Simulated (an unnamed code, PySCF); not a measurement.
This PySCF input computes a CCSD(T)/cc-pVDZ energy:

```python
from pyscf import gto, scf, mp, cc as ccmod

mol = gto.M(
    atom='''
    C     0.00053452    0.00126565    0.33943617
    H     0.00225136    0.00533085    1.42969220
    F     0.00598628    1.25541479   -0.13307438
    F     1.08434551   -0.63379114   -0.12772827
    F    -1.09093829   -0.62305973   -0.12434282
    ''',
    basis='cc-pvdz',
    charge=0,
    spin=0,
    verbose=4,
)

mf = scf.RHF(mol)
mf.conv_tol = 1e-10
mf.max_cycle = 100
mf.kernel()
mp2 = mp.MP2(mf, frozen=4).run()
cc = ccmod.CCSD(mf, frozen=4)
cc.max_cycle = 100
cc.kernel()
et = cc.ccsd_t()
print(f'E(CCSD(T)) = {cc.e_tot + et:.9f}')
```

### Question
Write an input for the same energy in the unnamed code and say what it gives.

### Answer

Unnamed-code input:
```yaml
crystal:
  periodic: [false, false, false]
  atoms:
    - {symbol: C, position_ang: [0.00053452, 0.00126565, 0.33943617]}
    - {symbol: H, position_ang: [0.00225136, 0.00533085, 1.42969220]}
    - {symbol: F, position_ang: [0.00598628, 1.25541479, -0.13307438]}
    - {symbol: F, position_ang: [1.08434551, -0.63379114, -0.12772827]}
    - {symbol: F, position_ang: [-1.09093829, -0.62305973, -0.12434282]}
basis:
  gaussian:
    orbitals: cc-pVDZ
magnetization: {spin_polarized: false}
correlation: {method: ccsd_t, electrons: outside_noble_gas}
```
It gives -337.50634 Eh, and PySCF -337.50635 Eh, a difference of 0.01 mEh.
